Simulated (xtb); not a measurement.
Input for xtb:
```
$ xtb mol.xyz --gfn 0 --chrg -1 --uhf 0 --json

# file mol.xyz
7

C     -0.04236295     0.94301768     0.11643630
C      1.46068694     0.70302549    -0.00366344
Cl    -0.80766603    -0.77835367     0.01458756
H     -0.36931829     1.35703846    -0.87902207
H      1.94738318     1.68689299    -0.01568052
H      1.83394692     0.15833098     0.87083844
H      1.80836665     0.15349103    -0.90076143
```

What is the computed partial charges in atom order (GFN0-xTB run with xtb)?

C1 -0.25, C2 -0.18, Cl3 -0.48, H4 0.02, H5 -0.06, H6 -0.02, H7 -0.03

What total energy does GFN0-xTB give?

-12.0942 Eh
